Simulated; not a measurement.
Rock-salt HfN, treated with LDA (PAW).

Run with plane-wave cutoff 520 eV, 16×16×16 k mesh, Fermi–Dirac smearing 0.1 eV, perturbation theory, force constants from a 4×4×4 q mesh, scalar-relativistic PAW data made under PBE.

Quasi-harmonic results against temperature at zero pressure (zero-point motion included, B isothermal):

| T (K) | a (Å) | linear α (10⁻⁶/K) | B (GPa) | C_P (J/K per mol of atoms) | Grüneisen γ |
|---|---|---|---|---|---|
| 100 | 4.4761 | 2.88 | 296.0 | 9.60 | 1.80 |
| 200 | 4.4779 | 4.86 | 293.5 | 16.07 | 1.81 |
| 300 | 4.4804 | 6.12 | 290.4 | 20.06 | 1.82 |
| 500 | 4.4865 | 7.31 | 283.3 | 23.54 | 1.83 |
| 600 | 4.4898 | 7.65 | 279.6 | 24.39 | 1.84 |
| 700 | 4.4933 | 7.93 | 275.8 | 25.01 | 1.85 |
| 800 | 4.4969 | 8.17 | 272.0 | 25.50 | 1.85 |

The crystal is taken as a harmonic solid at every temperature: melting, phase changes and anharmonicity beyond the change of volume are not seen, nor the electrons' share in a metal.

The program is a quantum-chemistry and plane-wave code.
